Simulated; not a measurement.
Input for the program: R-CCSD(T)/aug-cc-pV(T+d)Z on CH4O (SMILES CO). Files ending in .json are basis or fitting sets from the Basis Set Exchange.

Input:
```yaml
crystal:
  periodic: [false, false, false]
  atoms:
    - {symbol: C, position_ang: [0.16988612, 0.13220441, 3.92731266]}
    - {symbol: O, position_ang: [-0.75889389, -0.39812620, 2.97552727]}
    - {symbol: H, position_ang: [0.43911508, 1.16520220, 3.69328375]}
    - {symbol: H, position_ang: [1.06226126, -0.48662219, 3.86597006]}
    - {symbol: H, position_ang: [-0.23354958, 0.07621794, 4.94084420]}
    - {symbol: H, position_ang: [-1.56388043, 0.13110700, 2.98615699]}
basis:
  gaussian:
    orbitals: aug-cc-pV_T+d_Z.json
magnetization: {spin_polarized: false}
correlation: {method: ccsd_t, electrons: outside_noble_gas}
scf: {lower_state_search: off}
```

Program output:

```
WARN dft: RAYON_NUM_THREADS=1 ignored (pool sized by the plan → 1); use --threads N
Functional definition: HF
these checks for a lower state are left out or cut short: stability, starts, cluster_reference, orbital_swaps, neighbouring_geometries, increment
integrals: 0.65 GiB planned
1042 factors; integrals over basis functions are off by at most 1.0e-3 eV
mean field: 0.40 GiB planned
mean field evaluation 1: about -3129.8585 eV, gradient 3.1e1 eV
mean field evaluation 2: about -3129.8585 eV, gradient 3.1e1 eV
mean field evaluation 4: about -3131.7821 eV, gradient 2.7e0 eV
mean field evaluation 8: about -3131.8040 eV, gradient 1.2e-4 eV
mean field -3131.80398560 eV, -115.0916736577 hartree, gradient 2.6e-6 eV, S^2 0.000000; 0 other end points of the search recorded, 0 dependent functions left out
2 core orbitals not correlated
reference -3131.80398560 eV, -115.0916736577 hartree; 7, 7 occupied and 175, 175 virtual orbitals, 1042 factors
second order -11.89664094 eV of doubles, -0.00000000 eV of singles
coupled cluster: 1.99 GiB planned
cycle   1  -12.05007294 eV  change   -1.5e-1 eV  update   6.5e-2
cycle   2  -12.31837222 eV  change   -2.7e-1 eV  update   1.8e-2
cycle   3  -12.37657154 eV  change   -5.8e-2 eV  update   8.6e-3
cycle   4  -12.37166707 eV  change    4.9e-3 eV  update   1.8e-3
cycle   5  -12.37174631 eV  change   -7.9e-5 eV  update   7.4e-4
cycle   6  -12.37204028 eV  change   -2.9e-4 eV  update   2.3e-4
cycle   7  -12.37195308 eV  change    8.7e-5 eV  update   8.8e-5
cycle   8  -12.37191961 eV  change    3.3e-5 eV  update   3.0e-5
cycle   9  -12.37192490 eV  change   -5.3e-6 eV  update   1.1e-5
perturbative correction -0.43358906 eV, -0.0159341040 hartree
Total energy: -3144.60949955 eV, -115.5622676156 hartree
Checks for a lower state left out: stability, starts, cluster_reference, orbital_swaps, neighbouring_geometries, increment
```

The calculation finished and met its thresholds.

Cost: around 16 core-seconds (rough).
